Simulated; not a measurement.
## C$_{2}$H, doublet along the scale of all distances

Starting geometry (PBE0/def2-TZVP stationary point for this spin, not checked as a minimum):

```yaml
atoms:
  - { symbol: C, position_ang: [0.0000, 0.0000, 0.0447] }
  - { symbol: C, position_ang: [0.0000, 0.0000, -1.1555] }
  - { symbol: H, position_ang: [0.0000, 0.0000, 1.1107] }
```

From there all distances are scaled together; atoms are numbered as listed. Energies are in kJ/mol, counted from the starting geometry at the same level.

Basis 6-31G. Correlated methods freeze the noble-gas cores. R marks a restricted (for open shells ROHF) determinant, U an unrestricted one. Active spaces: valence = (9e, 9o) chosen from the atoms' valence shells.

Unrestricted rows (U) aren't spin-pure: their determinants' ⟨S²⟩ exceeds S(S+1) by up to 1.09, so they mix in states of higher spin, at the starting point too. Coupled cluster chose its determinant by a search with trial CCSD, here up to 0.77 eV above the lowest Hartree–Fock solution of its kind. For open shells CISD and CISDTQ are restricted-active-space CI with the open shells as a complete middle space. Runs in a small pair space aren't shown, since their orbitals change along the scan. A value is left out where its run failed or describes another state than the reference as far as symmetry and spin tell, or, spin-broken singlets apart, can't be checked. The reference follows the lowest state, whose symmetry changes from Σ⁺ or Δ to Π between 1.142 and 1.312.

Full CI is exact within this basis and frozen core; it isn't the basis-set limit. The frozen core follows each run's orbitals, which can shift R against U totals by a few meV.

| scale of all distances | full CI | error UCCSDT | error CISDTQ | error UCCSDT(Q) | error CASSCF (valence space) | error NEVPT2 (valence space) | error MRCISD (valence space) |
| --- | --- | --- | --- | --- | --- | --- | --- |
| 0.885 | 231.5 | -1.2 | -1.4 | -0.5 | -0.2 | 0.8 | 0.2 |
| 1.000 | 0.0 | 0.0 | 0.0 | 0.0 | 0.0 | 0.0 | 0.0 |
| 1.142 | 75.5 | 2.6 | 10.8 | 1.4 | 0.2 | -0.6 | 0.0 |
| 1.312 | 271.4 | 1.5 | 3.8 | -0.4 | 6.9 | -0.1 | 0.1 |
| 1.488 | 483.5 | 5.3 | 15.9 | -0.3 | 8.0 | 1.0 | 0.5 |
| 1.736 | 722.7 | 12.5 | 20.0 | 4.0 | 11.0 | 4.7 | 1.3 |
| 2.005 | 875.0 | – | 35.3 | – | 6.7 | 9.1 | 1.6 |
| 2.375 | – | – | – | – | – | – | – |

Errors are those of relative energies. In total energy the starting point itself misses full CI by: UCCSDT 2.9, CISDTQ 2.9, UCCSDT(Q) 0.7, CASSCF (valence space) 122.4, NEVPT2 (valence space) 32.5, MRCISD (valence space) 3.8 kJ/mol.

Spread of the error over the points with a reference, to 2.005 (largest less smallest): MRCISD (valence space) 1.6, UCCSDT(Q) 4.5 (6 of 7 points), NEVPT2 (valence space) 9.7, CASSCF (valence space) 11.1, UCCSDT 13.8 (6 of 7 points), CISDTQ 36.8 kJ/mol.

Going outwards, the relative energy of CASSCF (valence space) first misses by more than 4.2 kJ/mol (1 kcal/mol) at 1.312.

CISDTQ is cut at a fixed excitation level from one determinant, and lies 35.3 kJ/mol too high at 2.005.

Run times: 186 timed runs behind this (inputs of 3 atoms; 4 unconverged or failed) lasted 0.09 s to 14 min of wall time each (median 2.6 s), on one thread of Arm Neoverse V1. Of these: PBE0/6-31G (8 runs), 0.45 to 19 s each; PBE/6-31G (8 runs), 0.39 to 13 s each; CCSD(T)/6-31G (16 runs), 0.6 to 12 s each; CCSDT(Q)/6-31G (14 runs), 3.3 to 21 s each; CCSDTQ/6-31G (7 runs), 29 s to 2.7 min each. Launch command: `dft run in.yaml --threads 1 --pin off --events-out ev --progress --plain --max-ram 2393MiB`. Each time covers all that its run computed. The hosts were shared, and the program was a development build.
